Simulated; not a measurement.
Zinc-blende MgS (metastable phase) was calculated with BLYP (PAW).

The input as run:

Input:
```yaml
crystal:
  lattice:
    - [0.0, -2.9294960864, 2.9294960864]
    - [2.9294960864, -2.9294960864, 0.0]
    - [2.9294960864, 0.0, 2.9294960864]
  atoms:
    - { symbol: Mg, position: [0.0, 0.0, 0.0] }
    - { symbol: S, position: [0.25, 0.25, 0.25] }
basis:
  ecutwfc: 520
  ecutrho_ratio: 4
  xc_grid: 2
kpoints:
  mp_grid: { grid: [10, 10, 10] }
hamiltonian:
  xc: blyp
  dispersion: none
  pseudopotentials: { kind: paw }
scf:
  occupations: { method: fermi_dirac, width: 0.01 }
  convergence: { dr2_threshold: 0.0000000002 }
output:
  forces: true
  stress: true
  eigenvalues: true
```

Q: How many irreducible k-points, plane waves at Γ does the program set up, and what pressure does the run end with?

A: 47 irreducible k-points, 1363 plane waves at Γ; P = -2.71 GPa, so the cell is stretched on average and its volume would shrink at this level.

Excerpt of the program's output:

```
Crystal: 2 atoms, lattice volume = 50.282 Å³
Basis set: ecut = 520 eV, 1363 PW (Γ), exchange–correlation on 64×64×64 points (8 copies of the dense FFT grid, shifted against one another)
Bands: 12, of which v1, the nominal top of the filled ones, is band 8 counted from 1 (7 counted from 0)
Symmetry: 24 space group operations
Space group: F-43m (ITA 216), of the structure as read, at distance tolerance 3.7e-5 Å
k-points: 47 of 1000 (time reversal used)
Functional: x = b88, c = lyp
SCF iter   1: F=—  HF=-2836.658908 eV  |F-HF|=—  |Δ(HF+E_count)|=         —  Δρ=5.50e-3  dr2=2.22e-2
SCF iter   2: F=—  HF=-2836.652663 eV  |F-HF|=—  |Δ(HF+E_count)|=   6.25e-3  Δρ=1.70e-3  dr2=2.56e-3
  ...
SCF iter   7: F=—  HF=-2836.651839 eV  |F-HF|=—  |Δ(HF+E_count)|=   7.23e-7  Δρ=3.19e-6  dr2=7.97e-9
SCF iter   8: F=-2836.651839 eV  HF=-2836.651839 eV  |F-HF|=8.64e-11  |Δ(HF+E_count)|=   2.39e-9  Δρ=3.68e-7  dr2=1.17e-10
SCF 1 converged in 8 iterations: F = -2836.651839 eV  dr2 = 1.17e-10
SCF converged after 8 iterations
Free energy (F): -2836.651839 eV
Internal energy: -2836.651839 eV  (E = F + TS)
E sigma→0 (E₀):  -2836.651839 eV
Fermi energy:    4.224744 eV
--- Forces (eV/Å), atoms counted from 1 ---
  atom   1  Mg     0.00000000    -0.00000000     0.00000000
  atom   2  S     -0.00000000     0.00000000     0.00000000
--- Stress (GPa, compression-positive) ---
       -2.707658      -0.000000       0.000000
       -0.000000      -2.707658      -0.000000
        0.000000      -0.000000      -2.707658
  P = ⅓ Tr σ = -2.7077 GPa (-27.077 kbar)
```

The cell is one volume of an energy–volume scan, off the minimum.

The PAW data were made under PBE.

Note: the cell is over a tenth larger than the published one: at least in part because this point of the scan is stretched beyond the level's own minimum, as the negative pressure shows. The excess is therefore not BLYP's error in the equilibrium volume.

It cost roughly 4 core-seconds of CPU time.
